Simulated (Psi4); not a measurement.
# SCl2O2 (sulfuryl chloride): B2PLYP/cc-pVDZ (density fitting for correlation)

Aim: the vertical ionisation energy of SCl2O2 (sulfuryl chloride) at B2PLYP/cc-pVDZ (density fitting for correlation), from 2 runs. 

The results are computed with Psi4 1.11.

10 further runs of the same task are left out: 9 that didn't finish, 1 set aside as unsound or not needed.

## 1. Starting point

SCl2O2 has 5 atoms, charge 0, and is taken as a singlet. SMILES: `O=S(=O)(Cl)Cl`. Geometry: relaxed at PBE0-D4/def2-TZVP.

Bond lengths: O1–S2 1.415 Å, S2–O3 1.416 Å, S2–Cl4 2.013 Å, S2–Cl5 2.013 Å. Angles: O1–S2–O3 123.0°, O1–S2–Cl4 107.8°, O1–S2–Cl5 107.8°, O3–S2–Cl4 107.8°, O3–S2–Cl5 107.8°, Cl4–S2–Cl5 100.5°.

## 2. A single-point energy at B2PLYP/cc-pVDZ (density fitting for correlation)

The input, calc.in:

```
memory 1600 mb

molecule geom {
  0 1
  O
  S 1 1.415472
  O 2 1.415621 1 122.97473
  Cl 2 2.012797 1 107.78315 3 126.18163
  Cl 2 2.012832 1 107.78165 3 -126.17352
  symmetry c1
}

set {
  reference            rks
  puream               true
  e_convergence        1e-09
  d_convergence        1e-08
  scf_type             pk
  dft_radial_points    99
  dft_spherical_points 590
  num_frozen_docc      17
}

e_tot, wfn = energy("b2plyp/cc-pVDZ", return_wfn=True)
```

Started as:

```sh
$ psi4 -n 1 calc.in calc.out
```

calc.out:

```text
Psi4 1.11 release

   => Loading Basis Set <=

    Name: CC-PVDZ
    Role: ORBITAL
    Keyword: BASIS

         ---------------------------------------------------------
                                   SCF
                              RKS Reference
                        1 Threads,   1525 MiB Core
         ---------------------------------------------------------

  ==> Geometry <==

    Molecular point group: c1
    Full point group: C1

    Geometry (in Angstrom), charge = 0, multiplicity = 1:

       Center              X                  Y                   Z               Mass
    ------------   -----------------  -----------------  -----------------  -----------------
         O            0.000052240484    -0.449073465041    -1.659501394522    15.994914619570
         S            0.000052240484    -0.449073465041    -0.244029394522    31.972071174400
         O            0.000052240484    -1.636653064173     0.526449360129    15.994914619570
         CL           1.547054635603     0.682399627780     0.370709568719    34.968852682000
         CL          -1.547150189228     0.682209814095     0.370670080070    34.968852682000

  Running in c1 symmetry.

  Rotational constants: A =      0.11620  B =      0.07772  C =      0.06410 [cm^-1]
  Rotational constants: A =   3483.62132  B =   2330.09756  C =   1921.76472 [MHz]
  Nuclear repulsion =  404.866166442751819

  Charge       = 0
  Multiplicity = 1
  Electrons    = 66
  Nalpha       = 33
  Nbeta        = 33

  ==> Algorithm <==

  SCF Algorithm Type is PK.
  DIIS enabled.
  MOM disabled.
  Fractional occupation disabled.
  Guess Type is SAD.
  Energy threshold   = 1.00e-09
  Density threshold  = 1.00e-08
  Integral threshold = 1.00e-12

  ==> Primary Basis <==

  Basis Set: CC-PVDZ
    Blend: CC-PVDZ
    Number of shells: 36
    Number of basis functions: 82
    Number of Cartesian functions: 87
    Spherical Harmonics?: true
    Max angular momentum: 2

  ==> DFT Potential <==

   => LibXC <=

    Version 7.1.2

   => Composite Functional: B2PLYP <=

    B2PLYP Double Hybrid Exchange-Correlation Functional

    Deriv               =              1
    GGA                 =           TRUE
    Meta                =          FALSE

    Exchange Hybrid     =           TRUE
    MP2 Hybrid          =           TRUE

   => Exchange Functionals <=

    0.4700     XC_GGA_X_B88

   => Exact (HF) Exchange <=

    0.5300               HF

   => Correlation Functionals <=

    0.7300     XC_GGA_C_LYP

   => MP2 Correlation <=

    0.2700       MP2

   => LibXC Density Thresholds  <==

    XC_GGA_C_LYP:  1.00E-14
    XC_GGA_X_B88:  1.00E-15

   => Molecular Quadrature <=

    Radial Scheme          =       TREUTLER
    Pruning Scheme         =           NONE
    Nuclear Scheme         =       TREUTLER

    Blocking Scheme        =         OCTREE
    BS radius alpha        =              1
    Pruning alpha          =              1
    Radial Points          =             99
    Spherical Points       =            590
    Total Points           =         267300
    Total Blocks           =           2034
    Max Points             =            256
    Max Functions          =             82
    Weights Tolerance      =       1.00E-15

  ==> Integral Setup <==

  Using in-core PK algorithm.
   Calculation information:
      Number of atoms:                   5
      Number of AO shells:              36
      Number of primitives:            194
      Number of atomic orbitals:        87
      Number of basis functions:        82

      Integral cutoff                 1.00e-12
      Number of threads:                 1

  Performing in-core PK
  Using 11583812 doubles for integral storage.
  We computed 215796 shell quartets total.
  Whereas there are 222111 unique shell quartets.

  ==> DiskJK: Disk-Based J/K Matrices <==

    J tasked:                  Yes
    K tasked:                  Yes
    wK tasked:                  No
    Memory [MiB]:              582
    Schwarz Cutoff:          1E-12

  Cached 100.0% of DFT collocation blocks in 0.549 [GiB].

  Minimum eigenvalue in the overlap matrix is 9.5610370709E-03.
  Reciprocal condition number of the overlap matrix is 2.7597373277E-03.
    Using symmetric orthogonalization.

  ==> Pre-Iterations <==

  SCF Guess: Superposition of Atomic Densities via on-the-fly atomic UHF (no occupation information).

   -------------------------
    Irrep   Nso     Nmo
   -------------------------
     A         82      82
   -------------------------
    Total      82      82
   -------------------------

  ==> Iterations <==

                        Total Energy        Delta E     RMS |[F,P]|

   @RKS iter SAD: -1468.63692134916596   -1.46864e+03   0.00000e+00
   @RKS iter   1: -1467.88287590566347    7.54045e-01   9.84072e-03 DIIS/ADIIS
   @RKS iter   2: -1467.62708696400932    2.55789e-01   1.42507e-02 DIIS/ADIIS
   @RKS iter   3: -1468.13910150056290   -5.12015e-01   6.57860e-04 DIIS/ADIIS
   @RKS iter   4: -1468.14038367958074   -1.28218e-03   3.48737e-04 DIIS/ADIIS
   @RKS iter   5: -1468.14080762944604   -4.23950e-04   7.28044e-05 DIIS
   @RKS iter   6: -1468.14082728612152   -1.96567e-05   1.26599e-05 DIIS
   @RKS iter   7: -1468.14082827474999   -9.88628e-07   3.14423e-06 DIIS
   @RKS iter   8: -1468.14082833863995   -6.38900e-08   1.00505e-06 DIIS
   @RKS iter   9: -1468.14082834287251   -4.23256e-09   6.99782e-07 DIIS
   @RKS iter  10: -1468.14082834433702   -1.46451e-09   1.57363e-07 DIIS
   @RKS iter  11: -1468.14082834446481   -1.27784e-10   3.11128e-08 DIIS
   @RKS iter  12: -1468.14082834447163   -6.82121e-12   5.14603e-09 DIIS
  Energy and wave function converged.

  ==> Post-Iterations <==

   Electrons on quadrature grid:
      Ntotal   =   66.0000003733 ; deviation = 3.733e-07

    Orbital Energies [Eh]
    ---------------------

    Doubly Occupied:

       1A   -102.976553     2A   -102.976539     3A    -90.489001
       4A    -19.792701     5A    -19.792666     6A     -9.976420
       7A     -9.976380     8A     -8.656219     9A     -7.616425
      10A     -7.616410    11A     -7.608332    12A     -7.608318
      13A     -7.608037    14A     -7.608023    15A     -6.503038
      16A     -6.502879    17A     -6.502436    18A     -1.345814
      19A     -1.229278    20A     -1.043008    21A     -1.002882
      22A     -0.758544    23A     -0.647921    24A     -0.627048
      25A     -0.595707    26A     -0.483174    27A     -0.477233
      28A     -0.474360    29A     -0.458069    30A     -0.438875
      31A     -0.412955    32A     -0.410496    33A     -0.409457

    Virtual:

      34A     -0.055380    35A      0.036253    36A      0.120169
      37A      0.154175    38A      0.407294    39A      0.466451
      40A      0.477677    41A      0.499598    42A      0.532555
      43A      0.537098    44A      0.538062    45A      0.563238
      46A      0.602292    47A      0.614661    48A      0.618887
      49A      0.621883    50A      0.739811    51A      0.760735
      52A      0.768958    53A      0.775364    54A      0.782214
      55A      0.800306    56A      0.812613    57A      0.858721
      58A      0.875660    59A      0.908927    60A      0.916942
      61A      0.955650    62A      0.994385    63A      1.076804
      64A      1.118777    65A      1.174374    66A      1.187017
      67A      1.247991    68A      1.341206    69A      1.398796
      70A      1.444573    71A      1.990627    72A      2.050206
      73A      2.676190    74A      2.676273    75A      2.690741
      76A      2.708971    77A      2.775804    78A      2.853334
      79A      2.961132    80A      3.086675    81A      3.404549
      82A      3.488554

    Final Occupation by Irrep:
              A
    DOCC [    33 ]
    NA   [    33 ]
    NB   [    33 ]

  @RKS Final Energy: -1468.14082834447163

   => Energetics <=

    Nuclear Repulsion Energy =            404.8661664427518190
    One-Electron Energy =               -2830.8633099642947855
    Two-Electron Energy =                1005.3325055012377334
    DFT Exchange-Correlation Energy =     -47.4761903241663106
    Empirical Dispersion Energy =           0.0000000000000000
    VV10 Nonlocal Energy =                  0.0000000000000000
    Total Energy =                      -1468.1408283444714016

Computation Completed

Properties will be evaluated at   0.000000,   0.000000,   0.000000 [a0]

Properties computed using the SCF density matrix

 Multipole Moments:

 ------------------------------------------------------------------------------------
     Multipole            Electronic (a.u.)      Nuclear  (a.u.)        Total (a.u.)
 ------------------------------------------------------------------------------------

 L = 1.  Multiply by 2.5417464519 to convert [e a0] to [Debye]
 Dipole X            :          0.0000396            0.0000894            0.0001290
 Dipole Y            :          1.8736282           -1.2710811            0.6025470
 Dipole Z            :          1.0175568           -0.6905675            0.3269893
 Magnitude           :                                                    0.6855545

 ------------------------------------------------------------------------------------

	total time  =         42 seconds =       0.70 minutes

   => Loading Basis Set <=

    Name: (CC-PVDZ AUX)
    Role: RIFIT
    Keyword: DF_BASIS_MP2

	 --------------------------------------------------------
	                          DF-MP2
	      2nd-Order Density-Fitted Moller-Plesset Theory
	              RMP2 Wavefunction,   1 Threads

	 --------------------------------------------------------

   => Auxiliary Basis Set <=

  Basis Set: (CC-PVDZ AUX)
    Blend: CC-PVDZ-RI
    Number of shells: 108
    Number of basis functions: 340
    Number of Cartesian functions: 402
    Spherical Harmonics?: true
    Max angular momentum: 3

	 --------------------------------------------------------
	                 NBF =    82, NAUX =   340
	 --------------------------------------------------------
	   CLASS    FOCC     OCC    AOCC    AVIR     VIR    FVIR
	   PAIRS      17      33      16      49      49       0
	 --------------------------------------------------------

	-----------------------------------------------------------
	 ==================> DF-MP2 Energies <====================
	-----------------------------------------------------------
	 Reference Energy          =   -1468.1408283444716290 [Eh]
	 Singles Energy            =      -0.0000000000000000 [Eh]
	 Same-Spin Energy          =      -0.2812986743265085 [Eh]
	 Opposite-Spin Energy      =      -0.7018834744546114 [Eh]
	 Correlation Energy        =      -0.9831821487811199 [Eh]
	 Total Energy              =   -1469.1240104932528538 [Eh]
	-----------------------------------------------------------
	 ================> DF-SCS-MP2 Energies <==================
	-----------------------------------------------------------
	 SCS Same-Spin Scale       =       0.3333333333333333 [-]
	 SCS Opposite-Spin Scale   =       1.2000000000000000 [-]
	 SCS Same-Spin Energy      =      -0.0937662247755028 [Eh]
	 SCS Opposite-Spin Energy  =      -0.8422601693455337 [Eh]
	 SCS Correlation Energy    =      -0.9360263941210365 [Eh]
	 SCS Total Energy          =   -1469.0768547385926013 [Eh]
	-----------------------------------------------------------

    B2PLYP Energy Summary
    ---------------------
    DFT Reference Energy                  = -1468.1408283444716290
    Scaled MP2 Correlation                =    -0.2654591801709024
    @Final double-hybrid DFT total energy = -1468.4062875246424937

	total time  =          1 seconds =       0.02 minutes

    Psi4 run time: 0:00:42.74
```

Run time: 45 s. Hardware: 1 thread of Intel Xeon Platinum 8259CL at 2.50GHz (Skylake/Cascade Lake), shared host; peak memory 0.96 GiB.

(Continued in part 2 of 2.)
